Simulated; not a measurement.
The input, for the program:

```yaml
crystal:
  periodic: [false, false, false]
  atoms:
    - {symbol: B, position_ang: [0.000000, 0.000000, 1.528108]}
    - {symbol: B, position_ang: [0.000000, 0.000000, -1.920892]}
    - {symbol: H, position_ang: [0.000000, 1.047868, 2.106470]}
    - {symbol: H, position_ang: [0.000000, -1.047868, 2.106470]}
basis:
  gaussian: {orbitals: 6-31G}
magnetization: {spin_polarized: false, initial_magnetization: 2}
correlation: {method: mp2, frozen_orbitals: {B: 9}}
accuracy: high
scf: {lower_state_search: full}
```

```sh
$ dft run in.yaml --threads 1 --pin off --events-out ev --progress --plain --max-ram 2393MiB
```

**Question.** What does the program do with this input?

**Answer.** Refused. The input was made wrong on purpose (wrong frozen-orbital counts), so the run isn't a sound calculation of what was asked.
```
Error: "frozen_orbitals" has no count for H
```

Cost: the MP2/6-31G run behind this (4 atoms in its input) lasted 0.03 s of wall time on one thread of Arm Neoverse V1. The host was shared with other jobs. The program was a development build.
